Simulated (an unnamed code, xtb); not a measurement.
Pulling on the Si1–H2 bond in H3Si (SMILES [SiH3]) (multiplicity 2 held, fragments rigid). Energies count from the point at 1.483 Å.
Geometry at that point (charge 0, multiplicity 2):
```xyz
4

Si    -0.0004     0.0000     0.0803
H     -0.5743     1.2882    -0.3781
H      1.4056    -0.1454    -0.3678
H     -0.8258    -1.1433    -0.3782
```

U- levels take the lowest unrestricted solution at each point, which mixes spins at long bonds. Active spaces are followed from a long bond inwards. Left out are points that failed, MP2 points that dive below the minimum, coupled-cluster points behind a jump of the amplitudes or a sharp parting from full CI or MRCI, small-basis points behind a change of solution, and semi-empirical points at long bonds. Curves can end on different states.

Cores are frozen in the correlated methods.

Programs: unnamed code (Gaussian basis) for Hartree–Fock, density functionals and correlated methods; xtb for the GFN methods.  The GFN methods have no spin term and hold the electronic entropy of 300 K.

Energies in kcal/mol.

```tsv
R (Å)	GFN2-xTB	U-MP2/cc-pV(D+d)Z	CASSCF(3,3)/cc-pV(D+d)Z	SC-NEVPT2 on CASSCF(3,3)/cc-pV(D+d)Z	FIC-MRCISD on CASSCF(3,3)/cc-pV(D+d)Z	FIC-MRCISD+Q on CASSCF(3,3)/cc-pV(D+d)Z
1.186	35.1	29.6	31.9	30.8	29.9	29.9
1.335	4.3	5.8	7.1	6.6	6.1	6.0
1.483	0.0	0.0	0.0	0.0	0.0	0.0
1.631	4.5	3.9	2.4	2.9	3.4	3.5
1.779	11.7	12.9	9.7	10.7	11.7	11.8
2.002	24.1	30.2	24.0	25.8	27.3	27.6
2.224	36.5	51.3	38.4	40.9	42.8	43.0
2.595	53.3	70.7	57.7	60.7	62.9	63.1
2.966	63.9	76.5	68.5	73.3	74.4	74.6
3.411	70.4	78.6	68.5	74.8	75.9	76.5
4.004	73.9	79.2	68.2	74.6	75.8	76.4
4.745	left out	79.3	68.1	74.6	75.8	76.4
```

Doubts at one or more of the structures used: a spin-contaminated determinant (U-MP2/cc-pV(D+d)Z).

The unnamed code is an electronic-structure program.
